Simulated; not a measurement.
Lattice parameter c (Å) of solids drawn from the class of oxides, at two levels: PBEsol (plane waves, PAW), and r²SCAN (plane waves, PAW).

```
solid                            PBEsol  r²SCAN  shift (%)
-------------------------------  ------  ------  ---------
SrMoO4 (I4₁/a, No. 88)           11.898  11.991      +0.78
CaMoO4 (I4₁/a, No. 88)           11.307  11.380      +0.65
CaWO4 (I4₁/a, No. 88)            11.253  11.342      +0.79
rutile PbO2                       3.412   3.405      -0.21
rutile CrO2                       2.888   2.912      +0.83
BiOCl (P4/nmm, No. 129)           7.371   7.580      +2.84
SiO2 (P4₁2₁2, No. 92)             7.016   6.921      -1.35
B2O3 (P3₁21, No. 152)             8.372   8.393      +0.25
anatase TiO2 (metastable phase)   9.552   9.583      +0.32
stishovite (SiO2)                 2.678   2.669      -0.34
```

The shifts run from -1.35 % to +2.84 %, with a median of +0.49 %.

Over all 10 rows r²SCAN is the larger in 7.

Database compounds that came out metallic weren't drawn.

The program's runs of these crystals have no spin polarisation, but for rutile CrO2.

Density-functional runs with spin start from parallel moments for rutile CrO2.

Spin–orbit coupling is left out, also for the solids with elements from indium on (CaWO4, rutile PbO2, BiOCl); its size isn't shown.

The program's density-functional and Hartree–Fock values are scalar-relativistic unless marked +SOC, with PAW data made under PBE.
